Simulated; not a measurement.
# What each rung costs, and what it gives

The pair of HF (SMILES F, atoms 1–2) and CH₂F₂ (SMILES FCF, atoms 3–7), both closed shells, in one local arrangement (a lower one may exist), relaxed at PBE0-D4/def2-TZVP:

```xyz
7
angstrom
F -0.1025 -0.5552 -2.3462
H -0.1443 0.1737 -1.7751
F 0.0341 0.9818 -0.1297
C 0.1086 0.0276 0.8524
F -1.1041 -0.0807 1.4190
H 0.3793 -0.9204 0.3832
H 0.8290 0.3732 1.5962
```

Interaction energies are counterpoise-corrected; the time is that of the whole pair.

Computed with an electronic-structure code (basis: as named in each row); correlated methods freeze the cores. B3LYP uses VWN-RPA correlation. Extrapolation: Hartree–Fock as exp(−7.88 √X), correlation as X^−2.97.

Times are rough, for one single point on 4 threads of a shared host (Intel Xeon 6975P-C).

The estimate by CCSD(T) at an estimated basis limit (MP2 extrapolated from triple and quadruple zeta, plus CCSD(T) − MP2 in triple zeta) is -4.16 kcal/mol.

```csv
method,basis,time (s),interaction energy (kcal/mol),method less estimate
HF,STO-3G,under 1,1.48,5.64
PBE-D4,STO-3G,under 1,-1.95,2.21
SPW92,def2-SVP,under 1,-6.53,-2.37
B3LYP-D4,6-31G,under 1,-4.92,-0.76
PBE-D4,def2-SVP,under 1,-4.19,-0.03
PBE0-D4,def2-SVP,under 1,-4.27,-0.11
PBE-D4,def2-TZVPPD,under 1,-4.12,0.04
revPBE-D4,def2-TZVPPD,under 1,-3.15,1.01
wB97M-V,def2-SVP,under 1,-4.11,0.05
BLYP-D4,def2-TZVPPD,under 1,-3.74,0.42
PBE0-D4,def2-TZVPPD,under 1,-4.16,0.00
CCSD(T),def2-SVP,under 1,-2.97,1.19
HSE06-D4,def2-TZVPPD,1,-4.15,0.01
r2SCAN-D4,def2-TZVPPD,1,-4.51,-0.35
B3LYP-D4,def2-TZVPPD,1,-4.13,0.03
B2PLYP,def2-TZVPPD,2,-3.72,0.44
wB97M-V,def2-TZVPPD,2,-4.16,0.00
B97M-V,def2-TZVPPD,2,-4.26,-0.10
wB97X-V,def2-TZVPPD,2,-4.16,0.00
MP2,def2-QZVPPD,6,-3.86,0.30
CCSD(T),def2-TZVPPD,21,-3.74,0.42
```

The T1 diagnostic stays at or below 0.012.
